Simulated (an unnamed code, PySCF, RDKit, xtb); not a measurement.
Dimer: NH3 (SMILES N) (first 4 atoms) with NH3 (SMILES N); geometry from B3LYP-D3(BJ)/def2-TZVP, rigid monomers moved along the line of their centres of mass till H2···N5 is 3.13 Å.
(charge 0, multiplicity 1):
```xyz
8

N     -0.20289    -0.03620     0.25073
H      0.01979     0.13166     1.23083
H      0.61316    -0.45502    -0.18130
H     -0.33971     0.86602    -0.19109
N     -0.06759     0.09044     4.36087
H     -0.89014    -0.49977     4.30394
H      0.63206    -0.41109     4.89584
H     -0.32069     0.91755     4.88914
```

Counterpoise-corrected where a basis set is named; no monomer relaxation. Rows marked so take none. RDKit's UFF carries no charges.

Frozen-core correlation. CBS: X⁻³ extrapolation of the correlation energy, Hartree–Fock from the larger set. Rows in 3-21G, 6-31G* carry no dispersion term and start afresh at each structure (6-31G* with six Cartesian d functions).

Run with the unnamed code (Gaussian orbitals); PySCF for 3-21G rows, 6-31G* rows, the dispersion terms; RDKit for the force fields; xtb for the GFN methods. Each number belongs to the level named beside it.

```
level                                  interaction energy (meV)
-------------------------------------  ------------------------
UFF                                                       -11.1
GFN1-xTB                                                  -32.1
HF/3-21G (no counterpoise)                               -115.7
B3LYP-D3(BJ)/def2-TZVPPD                                  -72.0
PBE0-D3(BJ)/def2-TZVPPD                                   -78.6
M06-2X/6-31G* (no counterpoise)                          -106.4
CCSD/aug-cc-pVTZ                                          -70.4
CCSD(T)/aug-cc-pVDZ                                       -71.2
CCSD(T)/CBS(aug-cc-pVDZ, aug-cc-pVTZ)                         ?
```

**Question.** Some entries are withheld; supply them.

**Answer.** 
- CCSD(T)/CBS(aug-cc-pVDZ, aug-cc-pVTZ), interaction energy (meV): -73.9

The unnamed code is a first-principles code.
